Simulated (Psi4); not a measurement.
**SCl2O2 (sulfuryl chloride) at CCSD(T)/cc-pVDZ**

What is the vertical ionisation energy of SCl2O2 (sulfuryl chloride) at CCSD(T)/cc-pVDZ? 

The results are computed with Psi4 1.11.

1 further run of the same task is left out (set aside as unsound or not needed).

## 1. The molecule

SCl2O2 has 5 atoms, charge 0, and is taken as a singlet. SMILES: `O=S(=O)(Cl)Cl`. Geometry: relaxed at PBE0-D4/def2-TZVP.

Bond lengths: O1–S2 1.415 Å, S2–O3 1.416 Å, S2–Cl4 2.013 Å, S2–Cl5 2.013 Å. Angles: O1–S2–O3 123.0°, O1–S2–Cl4 107.8°, O1–S2–Cl5 107.8°, O3–S2–Cl4 107.8°, O3–S2–Cl5 107.8°, Cl4–S2–Cl5 100.5°.

## 2. The energy at CCSD(T)/cc-pVDZ

The input, cl2o2s.in:

```
memory 1600 MB

molecule molecule1 {
  O
  S 1 R2
  O 2 R3 1 A3
  Cl 2 R4 1 A4 3 D4
  Cl 2 R5 1 A5 3 D5

  R2 = 1.415472
  R3 = 1.415621
  A3 = 122.97473
  R4 = 2.012797
  A4 = 107.78315
  D4 = 126.18163
  R5 = 2.012832
  A5 = 107.78165
  D5 = -126.17352
  units angstrom
  symmetry c1
}

set globals {
  basis cc-pVDZ
  puream true
  e_convergence 1e-09
  d_convergence 1e-08
  scf_type pk
  num_frozen_docc 17
}

e_tot, wfn = energy('ccsd(t)', return_wfn=True)
print_variables()
```

Run with:

```console
$ psi4 cl2o2s.in cl2o2s.out -n 1
```

cl2o2s.out:

```text
[...]
  Running in c1 symmetry.
[...]
  Nuclear repulsion =  404.866166442751819
[...]
  Multiplicity = 1
[...]
  Nalpha       = 33
  Nbeta        = 33
[...]
    Number of basis functions: 82
[...]
   @RHF iter   1: -1465.89735158790586    6.67995e-01   9.12670e-03 ADIIS/DIIS
[...]
   @RHF iter  12: -1466.13914064020332   -1.47793e-11   7.86649e-09 DIIS
[...]
    Orbital Energies [Eh]
    ---------------------
    Doubly Occupied:
       1A   -104.899832     2A   -104.899817     3A    -92.303610
       4A    -20.619562     5A    -20.619519     6A    -10.629112
       7A    -10.629080     8A     -9.274966     9A     -8.096536
      10A     -8.096521    11A     -8.092283    12A     -8.092268
      13A     -8.092138    14A     -8.092123    15A     -6.959317
      16A     -6.958575    17A     -6.958439    18A     -1.551223
      19A     -1.429712    20A     -1.211158    21A     -1.165858
      22A     -0.886711    23A     -0.754640    24A     -0.741866
      25A     -0.710906    26A     -0.586252    27A     -0.575230
      28A     -0.572332    29A     -0.547270    30A     -0.519376
      31A     -0.503376    32A     -0.501327    33A     -0.501158
[...]
  @RHF Final Energy: -1466.13914064020332
   => Energetics <=
    Nuclear Repulsion Energy =            404.8661664427518190
    One-Electron Energy =               -2829.8664297818850173
    Two-Electron Energy =                 958.8611226989298757
    Total Energy =                      -1466.1391406402033226
[...]
 Multipole Moments:
 ------------------------------------------------------------------------------------
     Multipole            Electronic (a.u.)      Nuclear  (a.u.)        Total (a.u.)
 ------------------------------------------------------------------------------------
 L = 1.  Multiply by 2.5417464519 to convert [e a0] to [Debye]
 Dipole X            :          0.0000432            0.0000894            0.0001326
 Dipole Y            :          1.9962812           -1.2710811            0.7252001
 Dipole Z            :          1.0841522           -0.6905675            0.3935848
 Magnitude           :                                                    0.8251207
[...]
      * MP2 total energy                      = -1466.929919666913747
[...]
      * CCSD total energy                     = -1466.946640258717025
[...]
      * CCSD(T) total energy                  = -1466.972763077467789
[...]
```

Run time: 23 s. Hardware: 1 thread of AMD EPYC 9R45 (Zen 5), shared host; peak memory 0.5 GiB.

## 3. The doublet cation, same level

The input, calc.in:

```
memory 1.6 GB

molecule {
  1 2
  O      0.866100     0.300300    -1.246600
  S     -0.068500     0.126800    -0.197800
  O     -1.381700     0.653700    -0.241000
  Cl    -0.209600    -1.845200     0.179900
  Cl     0.793700     0.764400     1.505600
  symmetry c1
  no_reorient
  no_com
}

set basis cc-pVDZ
set reference uhf
set puream true
set e_convergence 1e-09
set d_convergence 1e-08
set scf_type pk
set num_frozen_docc 17
set maxiter 200

result = energy('ccsd(t)')
```

Run with:

```console
$ psi4 -n 1 calc.in calc.out
```

calc.out:

```text
[...]
  Running in c1 symmetry.
[...]
  Nuclear repulsion =  404.866142157148261
[...]
  Multiplicity = 2
[...]
  Nalpha       = 33
  Nbeta        = 32
[...]
    Number of basis functions: 82
[...]
   @UHF iter   1: -1465.35896329686375    1.20638e+00   1.00221e-02 DIIS/ADIIS
[...]
   @UHF iter  26: -1465.67720467391678   -1.45519e-11   8.37939e-09 DIIS
[...]
   @S^2 Observed:                8.160284394E-01
[...]
    Orbital Energies [Eh]
    ---------------------
    Alpha Occupied:
       1A   -105.205588     2A   -105.205539     3A    -92.525179
       4A    -20.839156     5A    -20.839113     6A    -10.931736
       7A    -10.931681     8A     -9.498344     9A     -8.409573
      10A     -8.409521    11A     -8.394258    12A     -8.394209
      13A     -8.391238    14A     -8.391189    15A     -7.182364
      16A     -7.182018    17A     -7.180668    18A     -1.767964
      19A     -1.640528    20A     -1.496662    21A     -1.464263
      22A     -1.129785    23A     -0.996721    24A     -0.967298
      25A     -0.918039    26A     -0.865242    27A     -0.831657
      28A     -0.823606    29A     -0.816137    30A     -0.773999
      31A     -0.752141    32A     -0.740785    33A     -0.730333
[...]
  @UHF Final Energy: -1465.67720467391678
   => Energetics <=
    Nuclear Repulsion Energy =            404.8661421571482606
    One-Electron Energy =               -2813.0945409504165582
    Two-Electron Energy =                 942.5511941193515213
    Total Energy =                      -1465.6772046739167763
  UHF NO Occupations:
  HONO-2 :   31  A 1.9986294
  HONO-1 :   32  A 1.9695910
[...]
 Multipole Moments:
 ------------------------------------------------------------------------------------
     Multipole            Electronic (a.u.)      Nuclear  (a.u.)        Total (a.u.)
 ------------------------------------------------------------------------------------
 L = 1.  Multiply by 2.5417464519 to convert [e a0] to [Debye]
 Dipole X            :         -8.3177728            8.8985314            0.5807585
 Dipole Y            :         15.3899948          -16.4648058           -1.0748109
 Dipole Z            :        -24.0022837           25.6774096            1.6751259
 Magnitude           :                                                    2.0732935
[...]
      * MP2 total energy                      = -1466.471914206321117
[...]
      * CCSD total energy                     = -1466.493007993145056
[...]
      * CCSD(T) total energy                     = -1466.527913922314610
[...]
```

Run time: 96 s. Hardware: 1 thread of AMD EPYC 9R45 (Zen 5), shared host; peak memory 0.5 GiB.

## 4. Outcome

Level: CCSD(T)/cc-pVDZ, 17 core orbitals frozen.

| quantity | value |
| --- | --- |
| singlet SCl2O2: total energy | -1466.97276 Eh |
| singlet SCl2O2: HOMO energy (Hartree–Fock orbitals) | -13.64 eV |
| singlet SCl2O2: LUMO energy (Hartree–Fock orbitals) | 0.95 eV |
| singlet SCl2O2: HOMO–LUMO gap (Hartree–Fock orbitals) | 14.59 eV |
| singlet SCl2O2: correlation energy (17 core orbitals frozen) | -833.6 mEh |
| singlet SCl2O2: (T) correction | -26.12 mEh |
| singlet SCl2O2: T1 diagnostic | 0.016 |
| doublet cation: total energy | -1466.52791 Eh |
| doublet cation: HOMO energy (Hartree–Fock orbitals) (highest over α and β) | -19.09 eV |
| doublet cation: LUMO energy (Hartree–Fock orbitals) (lowest over α and β) | -11.36 eV |
| doublet cation: correlation energy (17 core orbitals frozen) | -850.7 mEh |
| doublet cation: (T) correction | -34.91 mEh |
| doublet cation: ⟨S²⟩ of the reference determinant | 0.816 |
| doublet cation: T1 diagnostic | 0.079 |
| vertical ionisation energy (to the doublet cation) | 12.105 eV |

What this shows: Removing an electron at fixed nuclei costs 12.10 eV (1168 kJ/mol). The triples (singlet SCl2O2) make up 3.1 % of the correlation energy. The T1 diagnostic (doublet cation) of 0.079 is above the customary mark for such species, so a single reference may not serve. The triples (doublet cation) make up 4.1 % of the correlation energy.
